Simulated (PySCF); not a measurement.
Gas-phase reaction: 3 t-C₂H₂Cl₂ + 5 H₂ ⇌ 2 CCl₃ + 4 CH₄

Method: PySCF energies (xtb for GFN2) plus ideal-gas RRHO corrections (1 bar). † marks an energy on the PBE0/def2-TZVP geometry and frequencies; other levels use their own. CCSD(T) freezes the core. 6-31G* has spherical d functions here. Open shells (unrestricted): CCl₃ (multiplicity 2); the rest are closed-shell singlets. GFN2 has no spin-polarisation term. CCSD(T) isn't extrapolated to the basis-set limit; its ΔH°(298 K) is -183.3 kJ in def2-SVP and -160.9 kJ in def2-TZVPP. The harmonic model lacks anharmonicity and excited electronic states, which grow with temperature; levels with a mode under 35 cm⁻¹ are left out.

ΔH° and ΔS° at 298 K: CCSD(T)/def2-SVP† -183 kJ, -174 J/K; GFN2-xTB -208 kJ, -181 J/K; HF/6-31G* -300 kJ, -171 J/K; M06-2X/def2-TZVP† -149 kJ, -174 J/K; PBE/def2-SVP -203 kJ, -178 J/K.

Problem. With the heat capacities included, give log10 K (1 bar) at 500, 1000, 1600, 2000, 2500 K from CCSD(T)/def2-SVP†, GFN2-xTB, HF/6-31G*, M06-2X/def2-TZVP†, PBE/def2-SVP.

Solution. 
| T (K) | CCSD(T)/def2-SVP† | GFN2-xTB | HF/6-31G* | M06-2X/def2-TZVP† | PBE/def2-SVP |
|---|---|---|---|---|---|
| 500 | 9.6 | 11.8 | 22.0 | 6.1 | 11.5 |
| 1000 | -1.3 | -0.6 | 4.9 | -3.1 | -0.5 |
| 1600 | -5.8 | -5.7 | -2.0 | -6.9 | -5.3 |
| 2000 | -7.3 | -7.4 | -4.3 | -8.2 | -7.0 |
| 2500 | -8.6 | -8.8 | -6.1 | -9.3 | -8.3 |
